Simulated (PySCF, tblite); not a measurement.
# C5H7+: Lewis adducts

What do calculations give for the Lewis adducts of C5H7+ (`C1=CCC[CH+]1`)?

Programs: tblite 0.8.0 and PySCF 2.14.0, with routines of our own; each step states its level. All values are computed. Atoms count from 0.

### Step 1. The starting structure

12 atoms, charge 1, multiplicity 1; geometry from: start built from the parent or by distance geometry.

### Step 2. Relaxing the molecule with GFN2-xTB

Job settings and geometry (Å):

```
{"job": {"kind": "relax", "xc": "GFN2-xTB", "basis": "xTB"}, "charge": 1, "multiplicity": 1}
C      1.113400     0.818500     0.006800
C     -0.175400     1.225600     0.035100
C     -1.072600     0.067900    -0.173200
C     -0.252200    -1.048700     0.278200
C      1.068200    -0.630700    -0.249700
H      1.978800     1.445200     0.139600
H     -0.494500     2.249800     0.232800
H     -2.053800     0.207700     0.327000
H     -1.224800    -0.084500    -1.273800
H     -0.150000    -0.982700     1.419600
H     -0.553800    -2.053400    -0.049400
H      1.819100    -1.216100    -0.745200
```

Command:

```console
$ OMP_NUM_THREADS=1 python redox_run.py task.json out
```

The driver reads the jobs from task.json and runs them one after another.

Standard output:

```text
step      E/eV     max force
  0    -373.82081    3.365
  1    -374.13373    1.108
  2    -374.20272    0.717
  3    -374.28405    0.725
  4    -374.32571    0.767
  5    -374.38716    0.757
  6    -374.43942    0.768
  7    -374.50569    0.788
  8    -374.57310    0.883
  9    -374.63840    0.761
 10    -374.69161    0.624
 11    -374.73433    0.675
 12    -374.77835    0.546
 13    -374.81780    0.437
 14    -374.84278    0.361
 15    -374.85386    0.302
 16    -374.86311    0.291
 17    -374.87572    0.306
 18    -374.88617    0.262
 19    -374.89214    0.220
 20    -374.89713    0.193
 21    -374.90184    0.175
 22    -374.90870    0.245
 23    -374.91529    0.336
 24    -374.92470    0.393
 25    -374.93385    0.342
 26    -374.93954    0.211
 27    -374.94199    0.116
 28    -374.94354    0.090
 29    -374.94435    0.088
 30    -374.94500    0.077
 31    -374.94570    0.067
 32    -374.94637    0.048
 33    -374.94672    0.037
 34    -374.94693    0.034
 35    -374.94709    0.031
 36    -374.94725    0.029
 37    -374.94737    0.022
 38    -374.94743    0.017
 39    -374.94747    0.014
 40    -374.94750    0.013
 41    -374.94753    0.012
 42    -374.94755    0.008
```

Along the way: (not every step is listed)

```
step  energy from step 0 (eV)  largest force (eV/Å)
   0                   0.0000                3.3650
   1                  -0.3129                1.1076
   2                  -0.3819                0.7171
   3                  -0.4632                0.7254
   4                  -0.5049                0.7672
   5                  -0.5663                0.7565
   6                  -0.6186                0.7684
   7                  -0.6849                0.7884
   8                  -0.7523                0.8834
  10                  -0.8708                0.6236
  12                  -0.9575                0.5456
  14                  -1.0220                0.3608
  16                  -1.0423                0.2908
  18                  -1.0654                0.2624
  20                  -1.0763                0.1928
  22                  -1.0879                0.2450
  24                  -1.1039                0.3926
  26                  -1.1187                0.2113
  28                  -1.1227                0.0905
  30                  -1.1242                0.0774
  32                  -1.1256                0.0481
  34                  -1.1261                0.0343
  36                  -1.1264                0.0288
  37                  -1.1266                0.0217
  38                  -1.1266                0.0174
  39                  -1.1267                0.0140
  40                  -1.1267                0.0135
  41                  -1.1267                0.0119
  42                  -1.1267                0.0083
```

Close pairs (by a distance rule), those that changed most:

```
 bond  before (Å)  after (Å)  change (Å)
C0–C4       1.472      1.383      -0.090
C2–C3       1.457      1.523      +0.066
C3–H9       1.148      1.097      -0.051
C0–C1       1.352      1.383      +0.031
C3–C4       1.482      1.456      -0.026
C2–H8       1.121      1.097      -0.025
C1–C2       1.479      1.456      -0.023
C2–H7       1.110      1.097      -0.013
```

The next job starts from the end point, and lists it.

### Step 3. Harmonic vibrations with GFN2-xTB

Job settings and geometry (Å):

```
{"job": {"kind": "ir", "xc": "GFN2-xTB", "basis": "xTB"}, "charge": 1, "multiplicity": 1}
C      1.136061     0.812928    -0.095604
C     -0.174063     1.251741    -0.153607
C     -1.105719     0.139920    -0.025637
C     -0.215980    -1.086727     0.124872
C      1.140444    -0.560126     0.068668
H      2.009520     1.437164    -0.167592
H     -0.482791     2.277666    -0.279188
H     -1.787471     0.292025     0.820251
H     -1.776356     0.088415    -0.892108
H     -0.387502    -1.637297     1.058007
H     -0.377175    -1.842190    -0.654279
H      2.023430    -1.174891     0.144162
```

Standard output:

```text
mode    cm-1     km/mol
  1     213.3      0.00
  2     397.8     11.68
  3     593.3    130.37
  4     747.4      0.01
  5     751.6      2.73
  6     776.6      4.08
  7     829.9      1.29
  8     900.8      0.00
  9     924.9      5.88
 10     984.6     83.52
 11     986.6     51.18
 12    1003.1      1.76
 13    1032.2      0.01
 14    1075.6      0.02
 15    1082.4      2.52
 16    1109.9      0.02
 17    1194.2     14.13
 18    1250.1     82.89
 19    1256.2    148.97
 20    1331.0     48.45
 21    1333.1    184.68
 22    1437.7    156.75
 23    1459.4      1.58
 24    2896.6      0.15
 25    2908.2     60.99
 26    2943.1     24.81
 27    2951.5     49.35
 28    3107.5      7.70
 29    3109.0     18.99
 30    3143.4     14.58
ZPE 261.571  H(298)-E 276.117  G(298)-E 192.322 kJ/mol  S 281.05 J/(mol K)
```

Which atoms move in the most intense modes:

```
cm⁻¹  km/mol                                 atoms
 593   130.4  H11 15 %, H6 15 %, H9 14 %, H10 14 %
 985    83.5            H5 10 %, H9 10 %, H10 10 %
 987    51.2   C3 26 %, C2 25 %, H11 14 %, H6 13 %
1250    82.9                      C2 29 %, C3 28 %
1256   149.0   C3 14 %, H10 13 %, H9 13 %, C2 13 %
1333   184.7   H7 22 %, H8 22 %, H10 22 %, H9 22 %
1438   156.8             C0 53 %, C1 17 %, C4 17 %
2908    61.0   H7 26 %, H8 24 %, H10 22 %, H9 19 %
```

### Step 4. Relaxing the molecule at PBE0-D3(BJ)/def2-SVP

The job, as its differences from that of step 3:

```diff
@@ -1,2 +1,2 @@
-{"job": {"kind": "ir", "xc": "GFN2-xTB", "basis": "xTB"}, "charge": 1, "multiplicity": 1}
+{"job": {"xc": "PBE0", "basis": "def2-SVP", "d3": "d3bj", "grid": 1, "kind": "geom"}, "charge": 1, "multiplicity": 1}
 C      1.136061     0.812928    -0.095604
```

Standard output:

```text
step   0  E = -194.06532918  max force = 0.011878
step   1  E = -194.06664520  max force = 0.003015
step   2  E = -194.06666435  max force = 0.000143
step   3  E = -194.06666380  max force = 0.000036
optimisation converged
```

It took 14 s on 1 thread of Arm Neoverse V1, shared host; peak memory 0.42 GiB.

Relaxation path:

```
step  energy from step 0 (eV)  largest force component (eV/Å)
   0                   0.0000                          0.6108
   1                  -0.0358                          0.1550
   2                  -0.0363                          0.0074
   3                  -0.0363                          0.0019
```

Close pairs (by a distance rule), those that changed most:

```
  bond  before (Å)  after (Å)  change (Å)
C4–H11       1.079      1.096      +0.017
 C1–H6       1.079      1.096      +0.017
 C0–H5       1.076      1.091      +0.015
 C2–H8       1.097      1.109      +0.012
 C3–H9       1.097      1.109      +0.012
 C2–H7       1.097      1.109      +0.012
C3–H10       1.097      1.108      +0.011
 C3–C4       1.456      1.465      +0.009
```

The end geometry:

```xyz
12

C     1.1488    0.8215   -0.0950
C    -0.1730    1.2483   -0.1467
C    -1.1147    0.1333   -0.0226
C    -0.2264   -1.0932    0.1188
C     1.1365   -0.5596    0.0617
H     2.0341    1.4549   -0.1646
H    -0.4843    2.2922   -0.2663
H    -1.8006    0.3017    0.8318
H    -1.7963    0.1055   -0.8964
H    -0.3783   -1.6611    1.0586
H    -0.3743   -1.8583   -0.6695
H     2.0340   -1.1841    0.1351
```

```
                         at the end point                value
  point group (found at 0.08 Å tolerance)                  C2v
rotational constants (GHz, main isotopes)  8.095, 7.693, 4.142
```

### Step 5. Geometry optimisation at PBE0-D3(BJ)/def2-SVP

This step treats C₂H₆S, `CSC`.

Job settings and geometry (Å):

```
{"job": {"xc": "PBE0", "basis": "def2-SVP", "d3": "d3bj", "grid": 1, "kind": "geom"}, "charge": 0, "multiplicity": 1}
S      0.044149     0.255205    -1.127132
C      1.378181    -0.038492     0.067888
C     -1.371567     0.047337    -0.010916
H      2.314514     0.120478    -0.456311
H      1.323904    -1.061845     0.430349
H      1.288711     0.664549     0.891617
H     -1.364110     0.835726     0.737194
H     -2.268116     0.118629    -0.617334
H     -1.318542    -0.929600     0.461525
```

Standard output:

```text
step   0  E = -477.58927726  max force = 0.014927
step   1  E = -477.59056540  max force = 0.001383
step   2  E = -477.59060658  max force = 0.000343
step   3  E = -477.59061913  max force = 0.000220
optimisation converged
```

It took 5.9 s on 1 thread of Arm Neoverse V1, shared host.

The steps of the relaxation:

```
step  energy from step 0 (eV)  largest force component (eV/Å)
   0                   0.0000                          0.7676
   1                  -0.0351                          0.0711
   2                  -0.0362                          0.0176
   3                  -0.0365                          0.0113
```

Close pairs (by a distance rule), those that changed most:

```
 bond  before (Å)  after (Å)  change (Å)
C2–H8       1.086      1.101      +0.015
C1–H5       1.087      1.101      +0.014
C2–H6       1.087      1.101      +0.014
C2–H7       1.085      1.099      +0.014
C1–H3       1.085      1.099      +0.014
C1–H4       1.087      1.101      +0.014
S0–C1       1.815      1.803      -0.012
S0–C2       1.815      1.803      -0.012
```

Where it ended (Å):

```
S     0.0515    0.2343   -1.1178
C     1.3795    0.0281    0.0842
C    -1.3722   -0.0181   -0.0409
H     2.3264    0.1684   -0.4556
H     1.3745   -0.9810    0.5246
H     1.3204    0.7791    0.8872
H    -1.4140    0.7377    0.7588
H    -2.2709    0.0843   -0.6649
H    -1.3697   -1.0244    0.4059
```

```
                         at the end point                 value
  point group (found at 0.08 Å tolerance)                   C2v
rotational constants (GHz, main isotopes)  17.941, 7.537, 5.697
                        dipole moment (D)                  1.55
```

### Step 6. Relaxing the molecule with GFN2-xTB

This step treats C3H6O, `CC(C)=O`.

Job settings and geometry (Å):

```
{"job": {"kind": "relax", "xc": "GFN2-xTB", "basis": "xTB"}, "charge": 0, "multiplicity": 1}
O      0.129700     1.443500    -1.074200
C      0.049600     0.500800    -0.376900
C     -1.259900    -0.009100     0.077100
C      1.243300    -0.231100     0.121300
H     -1.713500     0.754600     0.746000
H     -1.134100    -0.970600     0.603700
H     -1.881500    -0.094800    -0.859100
H      1.680900    -0.766200    -0.736600
H      1.980900     0.446600     0.611000
H      0.922400    -1.064300     0.842700
```

Standard output:

```text
step      E/eV     max force
  0    -367.96660    3.062
  1    -368.07877    3.054
  2    -368.15744    0.679
  3    -368.17648    0.429
  4    -368.19822    0.439
  5    -368.20628    0.217
  6    -368.21131    0.187
  7    -368.21533    0.224
  8    -368.21750    0.198
  9    -368.21874    0.100
 10    -368.21963    0.097
 11    -368.22035    0.074
 12    -368.22090    0.075
 13    -368.22144    0.076
 14    -368.22204    0.089
 15    -368.22254    0.062
 16    -368.22283    0.043
 17    -368.22302    0.049
 18    -368.22322    0.059
 19    -368.22342    0.058
 20    -368.22358    0.031
 21    -368.22368    0.031
 22    -368.22379    0.040
 23    -368.22400    0.076
 24    -368.22437    0.109
 25    -368.22492    0.119
 26    -368.22558    0.094
 27    -368.22638    0.110
 28    -368.22752    0.119
 29    -368.22939    0.192
 30    -368.23262    0.281
 31    -368.23758    0.310
 32    -368.24340    0.287
 33    -368.23577    0.494
 34    -368.24920    0.345
 35    -368.25148    0.173
 36    -368.25645    0.139
 37    -368.26034    0.213
 38    -368.26476    0.259
 39    -368.27533    0.183
 40    -368.27683    0.085
 41    -368.27771    0.120
 42    -368.27853    0.096
 43    -368.28012    0.099
 44    -368.28075    0.095
 45    -368.28194    0.068
 46    -368.28245    0.046
 47    -368.28266    0.039
 48    -368.28274    0.024
 49    -368.28281    0.031
 50    -368.28289    0.036
 51    -368.28302    0.036
 52    -368.28322    0.045
 53    -368.28342    0.037
 54    -368.28356    0.027
 55    -368.28362    0.025
 56    -368.28367    0.014
 57    -368.28372    0.018
 58    -368.28374    0.011
 59    -368.28375    0.006
```

Along the way: (not every step is listed)

```
step  energy from step 0 (eV)  largest force (eV/Å)
   0                   0.0000                3.0622
   1                  -0.1122                3.0536
   2                  -0.1908                0.6792
   3                  -0.2099                0.4287
   4                  -0.2316                0.4390
   5                  -0.2397                0.2169
   6                  -0.2447                0.1871
   7                  -0.2487                0.2244
   8                  -0.2509                0.1977
  12                  -0.2543                0.0753
  16                  -0.2562                0.0432
  20                  -0.2570                0.0314
  24                  -0.2578                0.1089
  28                  -0.2609                0.1195
  32                  -0.2768                0.2871
  36                  -0.2898                0.1388
  40                  -0.3102                0.0847
  44                  -0.3141                0.0949
  48                  -0.3161                0.0237
  52                  -0.3166                0.0452
  54                  -0.3170                0.0271
  55                  -0.3170                0.0252
  56                  -0.3171                0.0136
  57                  -0.3171                0.0178
  58                  -0.3171                0.0109
  59                  -0.3171                0.0065
```

Close pairs (by a distance rule), those that changed most:

```
 bond  before (Å)  after (Å)  change (Å)
C3–H9       1.148      1.087      -0.061
C2–H6       1.127      1.087      -0.040
C1–C2       1.477      1.509      +0.032
C3–H8       1.115      1.087      -0.028
O0–C1       1.175      1.204      +0.028
C2–H4       1.112      1.089      -0.023
C1–C3       1.486      1.509      +0.023
C2–H5       1.103      1.087      -0.017
```

The next job starts from the end point, and lists it.

### Step 7. Vibrational analysis with GFN2-xTB

Job settings and geometry (Å):

```
{"job": {"kind": "ir", "xc": "GFN2-xTB", "basis": "xTB"}, "charge": 0, "multiplicity": 1}
O      0.184353     1.501683    -1.089086
C      0.066425     0.530569    -0.388001
C     -1.273480    -0.072314    -0.045054
C      1.245613    -0.185437     0.222991
H     -1.506136     0.156551     0.993747
H     -1.247071    -1.153299    -0.155362
H     -2.049063     0.349739    -0.678322
H      1.385837    -1.135442    -0.290085
H      2.147540     0.409765     0.109568
H      1.063747    -0.392507     1.274548
```

Standard output:

```text
mode    cm-1     km/mol
  1      87.7      0.12
  2     107.5      0.30
  3     377.3      1.24
  4     486.2      0.58
  5     519.3     14.88
  6     840.2      5.10
  7     875.5      0.08
  8     930.9      4.99
  9    1058.8     35.99
 10    1067.7      4.28
 11    1198.6    171.90
 12    1366.0     44.04
 13    1372.7     28.13
 14    1447.3      2.35
 15    1456.1      9.04
 16    1458.2     11.01
 17    1467.4     15.66
 18    1783.8    341.99
 19    3019.6      1.39
 20    3021.4     12.50
 21    3039.2     10.19
 22    3041.7     10.80
 23    3059.0     15.87
 24    3060.2     15.06
ZPE 216.179  H(298)-E 232.781  G(298)-E 145.090 kJ/mol  S 294.12 J/(mol K)
```

The strongest bands and the atoms that carry them (share of the mass-weighted mode):

```
cm⁻¹  km/mol                               atoms
1059    36.0           C1 29 %, H7 13 %, H4 13 %
1199   171.9           C1 62 %, H8 10 %, H6 10 %
1366    44.0  H7 15 %, H4 15 %, H9 14 %, H5 13 %
1373    28.1  H4 15 %, H7 15 %, H5 15 %, H9 15 %
1467    15.7  H8 25 %, H6 25 %, H7 14 %, H4 14 %
1784   342.0                    C1 62 %, O0 36 %
3059    15.9                    H6 61 %, H8 30 %
3060    15.1                    H8 59 %, H6 27 %
```

### Step 8. Relaxing the molecule at PBE0-D3(BJ)/def2-SVP

This step treats C3H6O, `CC(C)=O`.

The job, as its differences from that of step 7:

```diff
@@ -1,2 +1,2 @@
-{"job": {"kind": "ir", "xc": "GFN2-xTB", "basis": "xTB"}, "charge": 0, "multiplicity": 1}
+{"job": {"xc": "PBE0", "basis": "def2-SVP", "d3": "d3bj", "grid": 1, "kind": "geom"}, "charge": 0, "multiplicity": 1}
 O      0.184353     1.501683    -1.089086
```

Standard output:

```text
step   0  E = -192.79016312  max force = 0.009273
step   1  E = -192.79105463  max force = 0.001909
step   2  E = -192.79107024  max force = 0.000199
step   3  E = -192.79107792  max force = 0.001204
step   4  E = -192.79109032  max force = 0.001117
step   5  E = -192.79110230  max force = 0.000321
optimisation converged
```

It took 12 s on 1 thread of Arm Neoverse V1, shared host.

The steps of the relaxation:

```
step  energy from step 0 (eV)  largest force component (eV/Å)
   0                   0.0000                          0.4768
   1                  -0.0243                          0.0982
   2                  -0.0247                          0.0102
   3                  -0.0249                          0.0619
   4                  -0.0252                          0.0574
   5                  -0.0256                          0.0165
```

Distances of close pairs at the start and the end, largest changes first:

```
 bond  before (Å)  after (Å)  change (Å)
C3–H9       1.087      1.101      +0.014
C2–H5       1.087      1.101      +0.014
C2–H4       1.089      1.102      +0.013
C3–H7       1.089      1.102      +0.013
C2–H6       1.087      1.097      +0.010
C3–H8       1.087      1.097      +0.010
O0–C1       1.204      1.207      +0.003
C1–C2       1.509      1.511      +0.002
```

The end geometry:

```xyz
10
C3H6O
O     0.30531    1.53437   -0.98770
C     0.10769    0.53171   -0.34608
C    -1.28232   -0.02794   -0.15383
C     1.23578   -0.22948    0.30961
H    -1.58263    0.08542    0.90063
H    -1.31564   -1.10440   -0.38190
H    -1.99057    0.51688   -0.79022
H     1.35009   -1.21246   -0.17557
H     2.17095    0.33503    0.20918
H     1.02033   -0.42133    1.37219
```

```
                         at the end point                 value
  point group (found at 0.08 Å tolerance)                    C2
rotational constants (GHz, main isotopes)  10.201, 8.547, 4.937
                        dipole moment (D)                  2.85
```

### Step 9. Single point (C₅H₇+): wB97X-D3(BJ)/ma-def2-SVP

Geometry: PBE0-D3(BJ)/def2-SVP.

Job settings and geometry (Å):

```
{"job": {"kind": "sp", "xc": "wB97X", "basis": "ma-def2-SVP", "d3": "d3bj", "grid": 2}, "charge": 1, "multiplicity": 1}
C      1.148778     0.821526    -0.095048
C     -0.173031     1.248268    -0.146724
C     -1.114735     0.133284    -0.022617
C     -0.226369    -1.093166     0.118822
C      1.136476    -0.559602     0.061700
H      2.034078     1.454877    -0.164606
H     -0.484343     2.292188    -0.266256
H     -1.800570     0.301736     0.831823
H     -1.796349     0.105491    -0.896356
H     -0.378319    -1.661057     1.058622
H     -0.374284    -1.858272    -0.669484
H      2.034018    -1.184068     0.135111
```

Standard output:

```text
coarse grid: 9776 points
cycle   1  E = -194.3390463831  dE =  1.220e+00  |g| = 3.175e-01  |ddm| = 4.776e+00
cycle   2  E = -194.3669477348  dE = -2.790e-02  |g| = 1.888e-01  |ddm| = 1.444e+00
cycle   3  E = -194.3759144085  dE = -8.967e-03  |g| = 3.535e-02  |ddm| = 3.769e-01
cycle   4  E = -194.3763099358  dE = -3.955e-04  |g| = 7.313e-03  |ddm| = 1.561e-01
cycle   5  E = -194.3763293592  dE = -1.942e-05  |g| = 3.471e-03  |ddm| = 1.918e-02
cycle   6  E = -194.3763334835  dE = -4.124e-06  |g| = 8.048e-04  |ddm| = 7.753e-03
final grid: 93648 points
cycle   7  E = -194.3984050046  dE = -1.247e-05  |g| = 1.629e-03  |ddm| = 5.799e-02
cycle   8  E = -194.3984055260  dE = -5.215e-07  |g| = 1.033e-03  |ddm| = 7.241e-03
cycle   9  E = -194.3984057955  dE = -2.694e-07  |g| = 1.478e-04  |ddm| = 1.508e-03
cycle  10  E = -194.3984058072  dE = -1.168e-08  |g| = 4.938e-05  |ddm| = 5.799e-04
cycle  11  E = -194.3984058085  dE = -1.386e-09  |g| = 2.419e-05  |ddm| = 1.392e-04
converged SCF energy = -194.3984058085
```

Run time: 4 s. Hardware: 1 thread of Arm Neoverse V1, shared host; peak memory 0.64 GiB.

(Continued in part 2 of 4.)
